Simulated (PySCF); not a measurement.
# ClF (chlorine monofluoride): HF/6-311G(d,p)

Aim: the vertical singlet–triplet gap of ClF (chlorine monofluoride) at HF/6-311G**, from 2 runs. 

The calculation is run with PySCF 2.14.0.

### 1 The molecule

The species is ClF (2 atoms), meant as a singlet with charge 0. As SMILES, `FCl`. The coordinates come from a GFN2-xTB relaxation.

Bond lengths: F1–Cl2 1.682 Å.

### 2 A single-point energy at HF/6-311G(d,p)

File run.py:

```python
from pyscf import gto, scf

mol = gto.M(
    atom='F 0.000000 0.000000 0.000000; Cl 0.000000 0.000000 1.682250',
    verbose=4,
    basis='6-311g**',
    max_memory=1860,
)

calc0 = scf.RHF(mol)
calc0.conv_tol = 1e-10
calc0.kernel()
if not calc0.converged:
    calc0 = calc0.newton().run(calc0.mo_coeff, calc0.mo_occ)

etot = calc0.e_tot
print('E(%s) = %.9f' % ('HF', etot))
```

Run with:

```sh
OMP_NUM_THREADS=1 python run.py
```

The log of the run:

```text
PySCF version 2.14.0

[INPUT] num. atoms = 2
[INPUT] num. electrons = 26
[INPUT] charge = 0
[INPUT] spin (= nelec alpha-beta = 2S) = 0
[INPUT] symmetry False subgroup None
[INPUT] Mole.unit = angstrom
[INPUT] Symbol           X                Y                Z      unit          X                Y                Z       unit  Magmom
[INPUT]  1 F      0.000000000000   0.000000000000   0.000000000000 AA    0.000000000000   0.000000000000   0.000000000000 Bohr   0.0
[INPUT]  2 Cl     0.000000000000   0.000000000000   1.682250000000 AA    0.000000000000   0.000000000000   3.178991773050 Bohr   0.0

nuclear repulsion = 48.1284667978957
number of shells = 20
number of NR pGTOs = 79
number of NR cGTOs = 44
basis = 6-311g**
ecp = {}

******** <class 'pyscf.scf.hf.RHF'> ********
method = RHF
initial guess = minao
damping factor = 0
level_shift factor = 0
DIIS = <class 'pyscf.scf.diis.CDIIS'>
diis_start_cycle = 1
diis_space = 8
diis_damp = 0
SCF conv_tol = 1e-10
SCF conv_tol_grad = None
SCF max_cycles = 50
direct_scf = True
direct_scf_tol = 1e-13
Set gradient conv threshold to 1e-05
Initial guess from minao.
init E= -558.781830152353
  HOMO = -0.398888492055651  LUMO = -0.17156962412345  gap/eV = 6.18566
cycle= 1 E= -558.839882845163  delta_E= -0.0581  |g|= 0.354  |ddm|= 1.28
  HOMO = -0.532068600302038  LUMO = 0.00865363985067802  gap/eV = 14.71380
cycle= 2 E= -558.859841418925  delta_E= -0.02  |g|= 0.179  |ddm|= 0.313
  HOMO = -0.505594552633531  LUMO = 0.028135930501179  gap/eV = 14.52355
cycle= 3 E= -558.864180880575  delta_E= -0.00434  |g|= 0.0411  |ddm|= 0.109
  HOMO = -0.501400014601379  LUMO = 0.0372991083610543  gap/eV = 14.65875
cycle= 4 E= -558.864473934981  delta_E= -0.000293  |g|= 0.0113  |ddm|= 0.0238
  HOMO = -0.50216820402039  LUMO = 0.0369037644271231  gap/eV = 14.66890
cycle= 5 E= -558.864504826069  delta_E= -3.09e-05  |g|= 0.00203  |ddm|= 0.00877
  HOMO = -0.5019486618052  LUMO = 0.0370521745022927  gap/eV = 14.66696
cycle= 6 E= -558.86450685597  delta_E= -2.03e-06  |g|= 0.000775  |ddm|= 0.00241
  HOMO = -0.501915448480278  LUMO = 0.0370089514627239  gap/eV = 14.66488
cycle= 7 E= -558.864507176242  delta_E= -3.2e-07  |g|= 0.000138  |ddm|= 0.00115
  HOMO = -0.501886671967367  LUMO = 0.037022154019084  gap/eV = 14.66446
cycle= 8 E= -558.864507186321  delta_E= -1.01e-08  |g|= 1.44e-05  |ddm|= 0.000227
  HOMO = -0.501889068293012  LUMO = 0.0370199474471775  gap/eV = 14.66446
cycle= 9 E= -558.864507186429  delta_E= -1.08e-10  |g|= 3.79e-06  |ddm|= 2.33e-05
  HOMO = -0.50188844164405  LUMO = 0.0370205397599364  gap/eV = 14.66446
cycle= 10 E= -558.864507186434  delta_E= -5e-12  |g|= 5.12e-07  |ddm|= 4.45e-06
  HOMO = -0.50188856095559  LUMO = 0.037020493422375  gap/eV = 14.66446
Extra cycle  E= -558.864507186434  delta_E= -1.14e-13  |g|= 2.21e-07  |ddm|= 6.15e-07
converged SCF energy = -558.864507186434
E(HF) = -558.864507186
```

Run time: 0.72 s. Hardware: 1 thread of Arm Neoverse V1, shared host; peak memory 0.1 GiB.

### 3 The triplet

File mol.xyz:

```xyz
2

F      0.000000     0.000000     0.000000
Cl     0.000000     0.000000     1.682250
```

File run.py:

```python
from pyscf import gto, scf

system = gto.Mole()
system.atom = 'mol.xyz'
system.spin = 2
system.basis = '6-311g**'
system.verbose = 3
system.max_memory = 1860
system.build()

myscf = scf.UHF(system)
myscf.conv_tol = 1e-10
myscf.kernel()
if not myscf.converged:
    myscf = myscf.newton().run(myscf.mo_coeff, myscf.mo_occ)

energy = myscf.e_tot
print(f'total energy: {energy:.8f} hartree')
```

Run with:

```sh
OMP_NUM_THREADS=1 python run.py
```

The log of the run:

```text
WARN: HOMO -0.17156962412345 >= LUMO -0.398888492055651

converged SCF energy = -558.771585099405  <S^2> = 2.0173734  2S+1 = 3.01156
total energy: -558.77158510 hartree
```

Wall time 0.78 s (1 thread of Arm Neoverse V1, shared host); peak memory 0.1 GiB.

### 4 What came out

At HF/6-311G**:

| quantity | value |
| --- | --- |
| singlet: total energy | -558.86451 Eh |
| singlet: dipole moment | 1.58 D |
| singlet: HOMO energy | -13.66 eV |
| singlet: LUMO energy | 1.01 eV |
| singlet: HOMO–LUMO gap | 14.66 eV |
| triplet: total energy | -558.77159 Eh |
| triplet: dipole moment | 1.93 D |
| triplet: HOMO energy (highest over α and β) | -11.08 eV |
| triplet: LUMO energy (lowest over α and β) | -1.54 eV |
| triplet: ⟨S²⟩ | 2.017 |
| vertical energy of the triplet above the singlet | 2.529 eV |

At this shape the triplet lies 2.53 eV (244 kJ/mol) above the singlet.
